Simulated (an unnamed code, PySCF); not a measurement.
Breaking the N1–H2 bond and 2 like it together in NH3 (SMILES N) (multiplicity 1 held, fragments rigid). Energies count from the point at 1.014 Å.
Geometry at that point (charge 0, multiplicity 1):
```xyz
4

N      0.00036    -0.00091     0.11165
H     -0.58557    -0.73738    -0.26462
H     -0.34891     0.87822    -0.25226
H      0.93195    -0.13449    -0.26464
```

R- and RO- levels are restricted; in cc, def2 and unpolarised 6-31G sets they are followed outwards from rest. Unrestricted levels (U-) break spin symmetry where that is lower. Curves can end on different states.

Correlated levels freeze the cores. Rows in 6-31G* carry no dispersion term and start afresh at each structure (6-31G* with six Cartesian d functions).

The values were computed with the unnamed code (Gaussian orbitals); PySCF for 6-31G* rows.

Problem. One of these levels gives 190.52 kcal/mol for the energy at R = 3.243 Å. Which?
A) U-HF/6-31G*
B) R-CCSD(T)/cc-pVTZ
C) R-wB97X-V/cc-pVTZ
D) U-B3LYP/cc-pVTZ

Solution. A, U-HF/6-31G*. The others give 297.30 (U-B3LYP/cc-pVTZ), 525.66 (R-wB97X-V/cc-pVTZ), -68.87 (R-CCSD(T)/cc-pVTZ). The negative R-CCSD(T) value is a failure of the method, not the true energy of the stretched bonds: with three bonds breaking on a closed-shell reference, its curve turns over and falls below the starting point.

Doubts at one or more of the structures used: a spin-contaminated determinant (U-HF/6-31G*, U-B3LYP/cc-pVTZ); a restricted determinant that unrestricted orbitals would lower (R-wB97X-V/cc-pVTZ, R-CCSD(T)/cc-pVTZ); other coupled-cluster roots lie near (R-CCSD(T)/cc-pVTZ); T1 above 0.05 (R-CCSD(T)/cc-pVTZ).

The unnamed code is an electronic-structure program.
